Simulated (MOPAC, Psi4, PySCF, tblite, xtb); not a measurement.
Dimer CH4 ··· C2H4 (SMILES C and C=C) at R = 4.40 Å between the centres of mass, closest contact 2.39 Å (a random orientation, not optimised). Geometry in Å and degrees:

```
C
C 1 1.3246
H 1 1.0833 2 121.73
H 2 1.0833 1 121.73 3 -180.00
H 2 1.0833 4 116.54 1 180.00
H 1 1.0833 3 116.54 2 -180.00
H 6 2.3924 1 155.06 3 48.24
C 7 1.0891 6 116.02 1 112.51
H 8 1.0891 7 109.47 6 61.84
H 8 1.0891 9 109.47 7 -120.00
H 8 1.0891 9 109.47 10 -120.00
```

GFN2-xTB (tblite); SAPT0/jun-cc-pVDZ, frozen core (Psi4); PBE0/def2-TZVP, counterpoise-corrected (Psi4); PBE0-D3(BJ)/def2-TZVP, counterpoise-corrected (Psi4); PBE/def2-TZVP, counterpoise-corrected (Psi4); PBE-D3(BJ)/def2-TZVP, counterpoise-corrected (Psi4); HF/aug-cc-pVDZ, counterpoise-corrected (Psi4); MP2/aug-cc-pVDZ = DF-MP2/aug-cc-pVDZ, frozen core, counterpoise-corrected (Psi4); SCS-MP2/aug-cc-pVDZ = DF-SCS-MP2/aug-cc-pVDZ, frozen core, counterpoise-corrected (Psi4); PM6, restricted, heats of formation (MOPAC); PM7, restricted, heats of formation (MOPAC); GFN1-xTB (xtb); RKS-B3LYP/6-31G* = restricted B3LYP/6-31G*, spherical d, no counterpoise correction (PySCF); RMP2/6-31G* = restricted MP2 (frozen core)/6-31G*, spherical d, no counterpoise correction in PySCF 2.14.0; RHF/6-31G* = restricted Hartree-Fock/6-31G*, spherical d, no counterpoise correction (PySCF 2.14.0); RHF/LANL2DZ = restricted Hartree-Fock/LANL2DZ, no counterpoise correction (PySCF 2.14.0).

### Question
What interaction energy does each level give?

### Answer

```
method                 E_int / kJ/mol
---------------------  --------------
PBE-D3(BJ)/def2-TZVP            -2.42
PM7                             -2.41
PBE0-D3(BJ)/def2-TZVP           -2.03
GFN1-xTB                        -1.31
GFN2-xTB                        -1.21
MP2/aug-cc-pVDZ                 -0.97
RMP2/6-31G*                     -0.67
PM6                             -0.49
SAPT0/jun-cc-pVDZ               -0.35
PBE/def2-TZVP                   -0.29
SCS-MP2/aug-cc-pVDZ             -0.25
PBE0/def2-TZVP                   0.02
RKS-B3LYP/6-31G*                 0.45
RHF/6-31G*                       1.63
RHF/LANL2DZ                      1.72
HF/aug-cc-pVDZ                   2.08
```
